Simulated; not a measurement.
Born–Oppenheimer molecular dynamics of CH9PSi (12 atoms, charge 0, multiplicity 1). It starts at the highest image of a converged band. Of that band: Beside the main top the profile has a ripple of under 15 meV (maxima at images 4, 8), which may be a very shallow well or noise. A structure lower than the first end lies on the path between it and the top, so the climb from that side starts below the end, which may itself be a saddle point or a shallow side well. Neighbouring images differ by up to 2.9 eV, so the band resolves the path poorly. A vibrational analysis at the climbing image gives one clearly imaginary mode, 1411i cm⁻¹: a first-order saddle point.

Computed with RKS B3LYP-D4/def2-SVP.

```json
{
  "ensemble": "NVE (velocity Verlet)",
  "time step": "0.5 fs",
  "steps asked": "200",
  "starting velocities drawn for": "300 K",
  "seed": "4813"
}
```

Frames 1 fs apart, positions in Å, forces in eV/Å.

Velocities at 35 fs (Å/ps):

```
Si -15.07 1.84 -13.46
C 14.16 -0.04 33.36
H 30.72 -6.85 38.55
H -9.58 7.87 16.95
H 39.69 -15.04 40.18
H -38.21 56.68 16.43
H -2.17 -45.45 -24.39
H -0.82 -14.68 7.89
P 6.38 -0.88 -4.73
H -28.36 5.44 -16.59
H 27.38 -3.82 -5.36
H 36.31 -7.84 49.26
```

```xyz
12
Properties=species:S:1:pos:R:3:forces:R:3 time_fs=35 energy_less_start_eV=-2.172 T=1981
Si -0.497 0.024 0.055 -1.58 0.46 -1.94
C 0.469 0.103 2.675 0.82 -0.60 1.16
H 0.348 -0.087 3.777 -0.18 -0.06 -0.80
H 0.678 -0.842 2.099 -0.41 0.60 0.79
H 1.369 0.723 2.559 0.03 0.08 -0.02
H 0.831 0.571 0.423 -0.30 0.26 0.02
H -0.584 0.454 -1.403 -0.34 0.15 0.34
H -0.390 -1.419 -0.152 0.10 -0.69 0.40
P -2.844 0.495 1.054 1.45 0.15 -0.48
H -3.545 0.347 -0.195 0.29 -0.11 0.11
H -3.091 -0.845 1.490 0.17 -0.06 -0.14
H -0.365 0.679 2.257 -0.06 -0.17 0.56
12
Properties=species:S:1:pos:R:3:forces:R:3 time_fs=36 energy_less_start_eV=-2.300 T=2079
Si -0.513 0.026 0.041 -1.44 0.18 -1.77
C 0.484 0.102 2.709 1.76 -0.80 1.46
H 0.378 -0.094 3.812 -0.23 -0.08 -0.83
H 0.666 -0.831 2.119 -0.30 0.40 0.73
H 1.408 0.709 2.599 -0.31 -0.09 -0.05
H 0.791 0.629 0.439 -0.42 0.14 -0.03
H -0.588 0.409 -1.426 -0.33 0.21 0.30
H -0.390 -1.436 -0.142 0.13 -0.34 0.49
P -2.837 0.494 1.049 1.23 0.13 -0.84
H -3.572 0.352 -0.211 0.53 -0.10 0.50
H -3.063 -0.849 1.483 0.13 -0.07 -0.15
H -0.330 0.671 2.308 -0.76 0.41 0.20
12
Properties=species:S:1:pos:R:3:forces:R:3 time_fs=37 energy_less_start_eV=-2.405 T=2161
Si -0.529 0.028 0.026 -1.29 -0.11 -1.54
C 0.500 0.102 2.744 2.42 -0.76 1.57
H 0.406 -0.102 3.839 -0.27 -0.14 -0.61
H 0.652 -0.817 2.147 -0.16 0.04 0.53
H 1.445 0.693 2.639 -0.57 -0.19 -0.09
H 0.748 0.688 0.456 -0.53 0.00 -0.08
H -0.595 0.367 -1.446 -0.31 0.26 0.23
H -0.389 -1.457 -0.128 0.14 0.04 0.55
P -2.830 0.493 1.044 1.06 0.11 -1.08
H -3.593 0.356 -0.222 0.70 -0.09 0.76
H -3.033 -0.854 1.476 0.08 -0.07 -0.16
H -0.302 0.667 2.362 -1.27 0.89 -0.08
12
Properties=species:S:1:pos:R:3:forces:R:3 time_fs=38 energy_less_start_eV=-2.517 T=2248
Si -0.545 0.030 0.011 -1.15 -0.36 -1.26
C 0.518 0.100 2.781 2.42 -0.35 1.36
H 0.431 -0.112 3.860 -0.31 -0.22 -0.18
H 0.636 -0.802 2.180 -0.03 -0.40 0.24
H 1.476 0.675 2.677 -0.67 -0.19 -0.13
H 0.699 0.747 0.471 -0.60 -0.14 -0.15
H -0.605 0.327 -1.464 -0.29 0.31 0.15
H -0.387 -1.478 -0.108 0.14 0.40 0.57
P -2.823 0.492 1.039 0.96 0.08 -1.18
H -3.608 0.360 -0.225 0.79 -0.10 0.88
H -3.003 -0.859 1.467 0.03 -0.05 -0.17
H -0.285 0.671 2.414 -1.28 1.01 -0.13
12
Properties=species:S:1:pos:R:3:forces:R:3 time_fs=39 energy_less_start_eV=-2.643 T=2345
Si -0.561 0.032 -0.004 -1.05 -0.54 -0.94
C 0.537 0.098 2.818 1.73 0.31 0.83
H 0.453 -0.123 3.879 -0.33 -0.32 0.35
H 0.620 -0.792 2.215 0.05 -0.76 -0.06
H 1.501 0.656 2.715 -0.59 -0.10 -0.18
H 0.644 0.805 0.485 -0.62 -0.27 -0.22
H -0.617 0.289 -1.480 -0.26 0.34 0.07
H -0.384 -1.494 -0.083 0.13 0.69 0.57
P -2.815 0.491 1.033 0.92 0.04 -1.16
H -3.616 0.362 -0.220 0.78 -0.11 0.86
H -2.973 -0.865 1.456 -0.02 -0.03 -0.16
H -0.281 0.684 2.466 -0.75 0.73 0.05
12
Properties=species:S:1:pos:R:3:forces:R:3 time_fs=40 energy_less_start_eV=-2.765 T=2439
Si -0.579 0.033 -0.020 -0.98 -0.63 -0.62
C 0.559 0.097 2.856 0.65 0.83 0.21
H 0.472 -0.138 3.902 -0.32 -0.39 0.80
H 0.605 -0.788 2.249 0.08 -0.87 -0.22
H 1.520 0.636 2.750 -0.34 0.06 -0.23
H 0.584 0.860 0.497 -0.59 -0.37 -0.28
H -0.633 0.256 -1.496 -0.23 0.35 -0.02
H -0.379 -1.504 -0.052 0.13 0.90 0.53
P -2.807 0.491 1.027 0.96 -0.01 -1.02
H -3.616 0.363 -0.207 0.68 -0.13 0.70
H -2.942 -0.871 1.444 -0.06 0.01 -0.15
H -0.284 0.705 2.518 0.02 0.24 0.30
12
Properties=species:S:1:pos:R:3:forces:R:3 time_fs=41 energy_less_start_eV=-2.870 T=2520
Si -0.596 0.035 -0.035 -0.94 -0.65 -0.31
C 0.580 0.096 2.894 -0.47 0.90 -0.23
H 0.488 -0.156 3.932 -0.28 -0.38 0.94
H 0.590 -0.792 2.281 0.09 -0.67 -0.18
H 1.536 0.617 2.784 0.01 0.26 -0.27
H 0.518 0.912 0.506 -0.50 -0.44 -0.33
H -0.650 0.225 -1.512 -0.19 0.36 -0.08
H -0.373 -1.506 -0.016 0.12 1.01 0.46
P -2.799 0.490 1.020 1.08 -0.05 -0.74
H -3.609 0.363 -0.188 0.48 -0.15 0.42
H -2.913 -0.877 1.430 -0.11 0.04 -0.14
H -0.287 0.728 2.574 0.70 -0.22 0.47
12
Properties=species:S:1:pos:R:3:forces:R:3 time_fs=42 energy_less_start_eV=-2.957 T=2588
Si -0.614 0.036 -0.051 -0.95 -0.59 -0.05
C 0.602 0.096 2.932 -1.38 0.51 -0.33
H 0.501 -0.177 3.971 -0.17 -0.26 0.71
H 0.576 -0.803 2.312 0.12 -0.24 0.00
H 1.553 0.600 2.815 0.36 0.42 -0.29
H 0.447 0.959 0.512 -0.37 -0.48 -0.36
H -0.669 0.198 -1.528 -0.15 0.35 -0.12
H -0.365 -1.498 0.024 0.11 1.02 0.38
P -2.791 0.489 1.014 1.27 -0.09 -0.36
H -3.598 0.361 -0.164 0.19 -0.19 0.01
H -2.884 -0.882 1.415 -0.16 0.07 -0.11
H -0.283 0.749 2.633 1.13 -0.53 0.51
12
Properties=species:S:1:pos:R:3:forces:R:3 time_fs=43 energy_less_start_eV=-3.026 T=2641
Si -0.632 0.037 -0.068 -0.98 -0.48 0.15
C 0.622 0.096 2.970 -1.91 -0.08 -0.12
H 0.513 -0.201 4.017 -0.02 -0.06 0.24
H 0.563 -0.816 2.343 0.16 0.25 0.21
H 1.572 0.587 2.843 0.54 0.47 -0.27
H 0.373 1.002 0.515 -0.20 -0.47 -0.37
H -0.690 0.174 -1.546 -0.11 0.32 -0.12
H -0.357 -1.480 0.068 0.12 0.95 0.29
P -2.782 0.488 1.007 1.49 -0.11 0.08
H -3.585 0.358 -0.141 -0.16 -0.22 -0.45
H -2.857 -0.887 1.399 -0.20 0.08 -0.08
H -0.269 0.765 2.697 1.27 -0.64 0.43
12
Properties=species:S:1:pos:R:3:forces:R:3 time_fs=44 energy_less_start_eV=-3.078 T=2681
Si -0.650 0.038 -0.084 -1.02 -0.30 0.28
C 0.641 0.096 3.008 -1.92 -0.65 0.23
H 0.524 -0.226 4.065 0.14 0.15 -0.27
H 0.551 -0.827 2.376 0.23 0.63 0.37
H 1.597 0.578 2.869 0.46 0.36 -0.20
H 0.296 1.041 0.514 0.00 -0.43 -0.37
H -0.712 0.153 -1.565 -0.08 0.29 -0.08
H -0.348 -1.453 0.114 0.14 0.79 0.20
P -2.772 0.488 1.000 1.66 -0.12 0.47
H -3.574 0.353 -0.121 -0.49 -0.26 -0.86
H -2.832 -0.892 1.383 -0.23 0.09 -0.03
H -0.242 0.774 2.765 1.12 -0.56 0.27
12
Properties=species:S:1:pos:R:3:forces:R:3 time_fs=45 energy_less_start_eV=-3.115 T=2710
Si -0.669 0.038 -0.099 -1.06 -0.08 0.35
C 0.658 0.096 3.045 -1.39 -1.08 0.58
H 0.537 -0.249 4.110 0.29 0.34 -0.64
H 0.542 -0.832 2.412 0.27 0.84 0.40
H 1.626 0.573 2.892 0.15 0.14 -0.09
H 0.220 1.075 0.509 0.20 -0.35 -0.36
H -0.734 0.135 -1.584 -0.04 0.24 -0.02
H -0.337 -1.419 0.163 0.17 0.56 0.12
P -2.762 0.487 0.994 1.68 -0.14 0.68
H -3.567 0.345 -0.110 -0.71 -0.27 -1.09
H -2.809 -0.895 1.365 -0.27 0.07 0.02
H -0.205 0.779 2.836 0.70 -0.28 0.05
12
Properties=species:S:1:pos:R:3:forces:R:3 time_fs=46 energy_less_start_eV=-3.137 T=2727
Si -0.688 0.039 -0.115 -1.08 0.16 0.37
C 0.674 0.094 3.084 -0.51 -1.37 0.85
H 0.553 -0.269 4.149 0.41 0.44 -0.78
H 0.535 -0.829 2.452 0.28 0.83 0.30
H 1.656 0.569 2.915 -0.24 -0.11 0.03
H 0.146 1.106 0.501 0.40 -0.25 -0.35
H -0.757 0.119 -1.604 0.00 0.19 0.05
H -0.325 -1.379 0.212 0.21 0.30 0.06
P -2.752 0.486 0.987 1.48 -0.17 0.63
H -3.567 0.334 -0.109 -0.73 -0.24 -1.05
H -2.789 -0.898 1.349 -0.29 0.05 0.07
H -0.162 0.781 2.908 0.07 0.18 -0.18
```

Of the whole run (100 fs, mean temperature of the second half 2505 K): The conserved energy stayed within 0.12 meV per atom of its start (net change 0.073 meV per atom), so the integration is sound. The kinetic energy rose, since the run started high on the potential surface and went downhill. It ends in pieces (CH4 + H5PSi), so much of that is their flight and rotation, not heat. A run of 0.1 ps of so small a system gives no equilibrium averages. The orbitals stay closed-shell, which can raise the energy where a bond breaks towards radicals; this wasn't checked here.

The run took 4.6 min on 2 threads of Arm Neoverse V2 (shared host), peak memory 0.19 GiB.
